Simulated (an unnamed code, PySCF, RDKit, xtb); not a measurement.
# C2H3S+: from the formula to a structure, part 2 of 2

Given the formula C2H3S+ (charge +1) and nothing else, which arrangement of the atoms is the most stable in the gas at 298.15 K, and what are its properties?

xtb, the unnamed code and PySCF; isolated molecules. Earlier steps stand in the parts before.

**13. Frequencies after a tight-binding relaxation (GFN2-xTB)**

Input file start.xyz:

```xyz
6
c171a
C     -0.340351    -1.349257     0.985800
C     -0.041059    -0.828494    -0.309258
S     -0.657816    -1.901625     2.359492
H      0.766160    -1.433729    -0.786092
H      0.301294     0.230221    -0.224411
H     -0.950978    -0.864982    -0.954238
```

Started as:

```sh
xtb start.xyz --gfn 2 --ohess tight --chrg 1
```

The program printed, cut to the lines that bear on the results:

```text
* xtb version 6.7.1
[...]
          :  # basis functions                  21          :
[...]
          :  # electrons                        16          :
[...]
          :  Hamiltonian                  GFN2-xTB          :
[...]
          :  net charge                          1          :
          :  unpaired electrons                  0          :
[...]
   *** convergence criteria satisfied after 10 iterations ***
[...]
   *** GEOMETRY OPTIMIZATION CONVERGED AFTER 5 ITERATIONS ***
[...]
   *** convergence criteria satisfied after 3 iterations ***
[...]
         ::                     SUMMARY                     ::
         :::::::::::::::::::::::::::::::::::::::::::::::::::::
         :: total energy              -8.546172872381 Eh    ::
         :: gradient norm              0.000095780229 Eh/a0 ::
         :: HOMO-LUMO gap              4.050393976440 eV    ::
         ::.................................................::
         :: SCC energy                -8.688780336301 Eh    ::
         :: -> isotropic ES            0.111756220012 Eh    ::
         :: -> anisotropic ES         -0.014615685959 Eh    ::
         :: -> anisotropic XC          0.007748452143 Eh    ::
         :: -> dispersion             -0.001962178052 Eh    ::
         :: repulsion energy           0.142607463921 Eh    ::
         :: add. restraining           0.000000000000 Eh    ::
         :: total charge               1.000000000000 e     ::
         :::::::::::::::::::::::::::::::::::::::::::::::::::::
[...]
         8        2.0000           -0.6697463             -18.2247 (HOMO)
         9                         -0.5208971             -14.1743 (LUMO)
[...]
     #   Z          covCN         q      C6AA      α(0)
     1   6 C        1.957     0.070    29.309     8.743
     2   6 C        3.759    -0.129    23.037     6.843
     3  16 S        0.984     0.483   121.228    18.622
     4   1 H        0.924     0.192     1.139     1.669
     5   1 H        0.924     0.192     1.139     1.669
     6   1 H        0.924     0.192     1.139     1.669
[...]
          | TOTAL ENERGY               -8.546172872381 Eh   |
          | TOTAL ENTHALPY             -8.500993457013 Eh   |
          | TOTAL FREE ENERGY          -8.529947880431 Eh   |
          | GRADIENT NORM               0.000095823313 Eh/α |
[...]
```

**14. Electronic excitations (TD-PBE0/def2-SVPD)**

An in-house driver calls PySCF's response routines at TD-PBE0/def2-SVPD; it has no typed input.

The program printed:

```text
coarse grid: 5656 points
cycle   1  E = -475.3911917911  dE =  5.762e-01  |g| = 3.055e-01  |ddm| = 3.137e+00
cycle   2  E = -475.3202737970  dE =  7.092e-02  |g| = 6.225e-01  |ddm| = 1.080e+00
cycle   3  E = -475.4160224626  dE = -9.575e-02  |g| = 1.221e-01  |ddm| = 7.233e-01
cycle   4  E = -475.4202908232  dE = -4.268e-03  |g| = 3.697e-02  |ddm| = 2.123e-01
cycle   5  E = -475.4207125373  dE = -4.217e-04  |g| = 6.602e-03  |ddm| = 5.126e-02
cycle   6  E = -475.4207230897  dE = -1.055e-05  |g| = 8.933e-04  |ddm| = 1.007e-02
cycle   7  E = -475.4207234057  dE = -3.160e-07  |g| = 1.045e-04  |ddm| = 1.804e-03
final grid: 50280 points
cycle   8  E = -475.4676079932  dE =  1.102e-05  |g| = 9.490e-03  |ddm| = 3.017e-02
cycle   9  E = -475.4674667547  dE =  1.412e-04  |g| = 2.396e-02  |ddm| = 3.610e-02
cycle  10  E = -475.4676328968  dE = -1.661e-04  |g| = 1.696e-03  |ddm| = 2.662e-02
cycle  11  E = -475.4676336272  dE = -7.304e-07  |g| = 1.189e-04  |ddm| = 1.973e-03
cycle  12  E = -475.4676336325  dE = -5.302e-09  |g| = 2.127e-05  |ddm| = 2.414e-04
cycle  13  E = -475.4676336326  dE = -1.725e-10  |g| = 3.441e-06  |ddm| = 4.364e-05
converged SCF energy = -475.4676336326

Static polarisability (au): isotropic 37.858, principal 27.200 27.200 59.175

Singlet excitations
state   eV       nm        f      main configurations
  1   5.1128    242.5   0.00000   H->L 0.47, H-1->L+1 0.47
  2   5.4887    225.9   0.00098   H-1->L 0.49, H->L+1 0.49
  3   5.4888    225.9   0.00098   H-1->L+1 0.49, H->L 0.49
  4   8.2084    151.0   0.00000   H-2->L 0.25, H-3->L+1 0.25, H-2->L+1 0.24
  5   8.2700    149.9   0.99231   H->L+1 0.39, H-1->L 0.39
  6   8.3827    147.9   0.00698   H-3->L 0.30, H-2->L+1 0.30, H-4->L 0.20
  7   8.3827    147.9   0.00698   H-3->L+1 0.30, H-2->L 0.30, H-4->L+1 0.20
  8   8.5769    144.6   0.00000   H-4->L 0.49, H-4->L+1 0.20

Triplet excitations (Tamm-Dancoff, eV): 3.9711 4.4372 4.4372
```

The roots found:

```tsv
excited state	energy (eV)	strength
1	5.113	0.0000
2	5.489	0.0010
3	5.489	0.0010
4	8.208	0.0000
5	8.270	0.9923
6	8.383	0.0070
7	8.383	0.0070
8	8.577	0.0000
```

**15. NMR shieldings (GIAO PBE0/pcSseg-1)**

An in-house driver calls PySCF's response routines at GIAO PBE0/pcSseg-1; it has no typed input.

The program printed:

```text
coarse grid: 5656 points
cycle   1  E = -475.5632085757  dE =  5.975e-01  |g| = 3.112e-01  |ddm| = 2.312e+00
cycle   2  E = -475.4889905956  dE =  7.422e-02  |g| = 6.394e-01  |ddm| = 6.897e-01
cycle   3  E = -475.5873376116  dE = -9.835e-02  |g| = 1.306e-01  |ddm| = 4.640e-01
cycle   4  E = -475.5916395803  dE = -4.302e-03  |g| = 3.678e-02  |ddm| = 1.546e-01
cycle   5  E = -475.5920343125  dE = -3.947e-04  |g| = 7.595e-03  |ddm| = 3.412e-02
cycle   6  E = -475.5920469733  dE = -1.266e-05  |g| = 7.145e-04  |ddm| = 5.120e-03
cycle   7  E = -475.5920471543  dE = -1.810e-07  |g| = 2.093e-04  |ddm| = 1.084e-03
final grid: 50280 points
cycle   8  E = -475.6119613176  dE =  1.039e-05  |g| = 9.782e-03  |ddm| = 1.449e-02
cycle   9  E = -475.6118157139  dE =  1.456e-04  |g| = 2.476e-02  |ddm| = 2.545e-02
cycle  10  E = -475.6119865549  dE = -1.708e-04  |g| = 1.690e-03  |ddm| = 1.913e-02
cycle  11  E = -475.6119872573  dE = -7.024e-07  |g| = 1.275e-04  |ddm| = 1.100e-03
cycle  12  E = -475.6119872631  dE = -5.835e-09  |g| = 3.095e-05  |ddm| = 1.870e-04
cycle  13  E = -475.6119872634  dE = -3.246e-10  |g| = 6.450e-06  |ddm| = 4.062e-05
converged SCF energy = -475.6119872634

GIAO shielding tensors (ppm)
atom      isotropic    diamagn.    paramagn.     s11        s22        s33       span
  0 C      -42.080     271.409    -313.489   -208.195   -208.194    290.150    498.345
  1 C      162.128     250.228     -88.099    137.740    137.741    210.903     73.163
  2 S      301.858    1055.115    -753.257    -24.326    -24.313    954.213    978.540
  3 H       26.939      24.497       2.443     23.035     24.588     33.194     10.159
  4 H       26.939      27.591      -0.652     23.036     24.588     33.194     10.159
  5 H       26.939      25.200       1.739     23.035     24.588     33.194     10.159
```

Isotropic shieldings, averaged over atoms that the bond graph makes equivalent (absolute, not shifts):

```tsv
atoms	shielding (ppm)
C1	-42.1
C2	162.1
S3	301.9
H4, H5, H6	26.94
```

**16. One electron fewer at the same geometry (PBE0/def2-TZVPD)**

Input file input.yaml:

```yaml
crystal:
  periodic: [false, false, false]
  atoms:
    - {symbol: C, position_ang: [-0.340351, -1.349257, 0.985800]}
    - {symbol: C, position_ang: [-0.041059, -0.828494, -0.309258]}
    - {symbol: S, position_ang: [-0.657816, -1.901625, 2.359492]}
    - {symbol: H, position_ang: [0.766160, -1.433729, -0.786092]}
    - {symbol: H, position_ang: [0.301294, 0.230221, -0.224411]}
    - {symbol: H, position_ang: [-0.950978, -0.864982, -0.954238]}
basis:
  gaussian:
    orbitals: def2-TZVPD
hamiltonian:
  xc: pbe0
total_charge: 2
magnetization:
  spin_polarized: true
  initial_magnetization: 1
```

Started as:

```sh
dft run input.yaml --threads 1 --pin off --max-ram 2610MiB --events-out events.jsonl --progress --plain --runs-dir runs
```

The program printed, cut to the lines that bear on the results:

```text
Warning: RAYON_NUM_THREADS=1 ignored (pool sized by the plan → 1); use --threads N
Functional definition: PBE0
  name "PBE0"
[...]
816 factors; their error is unknown
[...]
mean field -12925.49935996 eV, -475.0033402602 hartree, gradient 1.9e-6 eV, S^2 0.760596; 4 other end points of the search recorded, 0 dependent functions left out
reference -12925.49938181 eV, -475.0033410632 hartree; 15, 14 occupied and 132, 133 virtual orbitals, 816 factors
Total energy: -12925.49938181 eV, -475.0033410632 hartree
```

Wall time 3.2 min (1 thread of Intel Xeon at 2.50GHz (Skylake/Cascade Lake), shared host).

Difference from the parent: 18.58 eV.

**17. One electron more at the same geometry (PBE0/def2-TZVPD)**

Changes to input.yaml since step 16:

```diff
@@ -12,5 +12,2 @@
     orbitals: def2-TZVPD
-hamiltonian:
-  xc: pbe0
-total_charge: 2
 magnetization:
@@ -18 +15,5 @@
   initial_magnetization: 1
+hamiltonian:
+  xc: {name: PBE0}
+scf:
+  lower_state_search: off
```

Started as:

```sh
dft run input.yaml --threads 1 --pin off --max-ram 2610MiB --events-out events.jsonl --progress --plain --runs-dir runs
```

The program printed, cut to the lines that bear on the results:

```text
Warning: RAYON_NUM_THREADS=1 ignored (pool sized by the plan → 1); use --threads N
Functional definition: PBE0
  name "PBE0"
[...]
816 factors; their error is unknown
[...]
mean field -12950.58574226 eV, -475.9252478057 hartree, gradient 1.6e-6 eV, S^2 0.757698; 0 other end points of the search recorded, 0 dependent functions left out
reference -12950.58578702 eV, -475.9252494505 hartree; 16, 15 occupied and 131, 132 virtual orbitals, 816 factors
Total energy: -12950.58578702 eV, -475.9252494505 hartree
Checks for a lower state left out: stability, starts, cluster_reference, orbital_swaps, neighbouring_geometries, increment
```

Run time: 34 s. Hardware: 1 thread of Intel Xeon at 2.50GHz (Skylake/Cascade Lake), shared host.

Parent less the species with the added electron: 6.51 eV.

**18. The triplet at the same geometry (PBE0/def2-TZVPD)**

Changes to input.yaml since step 17:

```diff
@@ -12,8 +12,7 @@
     orbitals: def2-TZVPD
+total_charge: 1
 magnetization:
   spin_polarized: true
-  initial_magnetization: 1
+  initial_magnetization: 2
 hamiltonian:
-  xc: {name: PBE0}
-scf:
-  lower_state_search: off
+  xc: pbe0
```

Started as:

```sh
dft run input.yaml --threads 1 --pin off --max-ram 2610MiB --events-out events.jsonl --progress --plain --runs-dir runs
```

The program printed, cut to the lines that bear on the results:

```text
Warning: RAYON_NUM_THREADS=1 ignored (pool sized by the plan → 1); use --threads N
Functional definition: PBE0
  name "PBE0"
[...]
816 factors; their error is unknown
[...]
mean field -12939.99269614 eV, -475.5359605410 hartree, gradient 2.9e-6 eV, S^2 2.010932; 8 other end points of the search recorded, 0 dependent functions left out
reference -12939.99272533 eV, -475.5359616138 hartree; 16, 14 occupied and 131, 133 virtual orbitals, 816 factors
Total energy: -12939.99272533 eV, -475.5359616138 hartree
```

It took 3.4 min on 1 thread of Intel Xeon at 2.50GHz (Skylake/Cascade Lake), shared host.

It lies 4.08 eV above the singlet.

**19. Stability of the closed-shell solution (PBE0/def2-SVP)**

Changes to start.xyz since step 13:

```diff
@@ -1,3 +1,3 @@
 6
-c171a
+C2H3S
 C     -0.340351    -1.349257     0.985800
```

Input file job.py:

```python
from pyscf import gto, dft

system = gto.M(
    atom='start.xyz',
    basis='def2-svp',
    charge=1,
    verbose=3,
    max_memory=1860,
)

myscf = dft.RKS(system, xc='pbe0')
myscf = myscf.density_fit(auxbasis='def2-universal-jkfit')
myscf.grids.level = 3
myscf.max_cycle = 100
myscf.kernel()
if not myscf.converged:
    myscf = myscf.newton().run(myscf.mo_coeff, myscf.mo_occ)

energy = myscf.e_tot
print('Final energy', energy)
mo_i, mo_e, stable_i, stable_e = myscf.stability(internal=True, external=True, return_status=True)
print('stable: internal', stable_i, 'external', stable_e)
```

Started as:

```sh
OMP_NUM_THREADS=1 python job.py
```

The program printed:

```text
converged SCF energy = -475.461693948253
Final energy -475.4616939482533
<class 'pyscf.df.df_jk.DFRKS'> wavefunction is stable in the internal stability analysis
<class 'pyscf.df.df_jk.DFRKS'> wavefunction is stable in the real -> complex stability analysis
<class 'pyscf.df.df_jk.DFRKS'> wavefunction is stable in the RHF/RKS -> UHF/UKS stability analysis
stable: internal True external True
```

**20. Results**

What follows sums up all 2 parts.

| quantity | value |
| --- | --- |
| lowest structure found | CC#[S+], singlet, C3v |
| next finalist | C=C=[SH+], singlet, 24.3 kcal/mol higher in G |
| share at equilibrium, among the finalists | 100.0 % |
| funnel | 18 starts, 9 minima at GFN2-xTB, 7 screening runs, 3 relaxed, 3 ranked |
| harmonic wavenumbers, lowest and highest (BLYP-D3(BJ)/def2-SVP) | 340 and 2991 cm⁻¹ |
| rotational constants, same geometry | 5.067, 0.1717 cm⁻¹ |
| HOMO energy (PBE0/def2-TZVPD) | -16.09 eV |
| LUMO energy (PBE0/def2-TZVPD) | -8.82 eV |
| HOMO–LUMO gap (PBE0/def2-TZVPD) | 7.27 eV |
| lowest excitation (TD-PBE0/def2-SVPD) | 5.11 eV (f = 0.000) |
| lowest triplet excitation, same level, Tamm-Dancoff | 3.97 eV |
| vertical ionisation energy | 18.58 eV |
| vertical recombination energy (electron added) | 6.51 eV |
| vertical triplet less singlet | +4.08 eV |

`CC#[S+]` comes out lowest. Among the finalists first place is clear (24.3 kcal/mol); structures outside the list aren't covered. GFN2-xTB, HF/STO-3G, r2SCAN-D4/def2-SVP, BLYP-D3(BJ)/def2-SVP, HF/def2-TZVPP and MP2/def2-TZVPP already put its bonding pattern lowest among the structures in one piece. A large T1 diagnostic among the finalists warns that one reference determinant may not suffice. It concerns: the finalist C=C=[SH+] (singlet); the finalist C1=[S+]C1 (singlet). The search is not exhaustive (a finite list of starts, one conformer a finalist), so a lower isomer can't be ruled out. Patterns outside the rules of the enumeration were met only by chance.
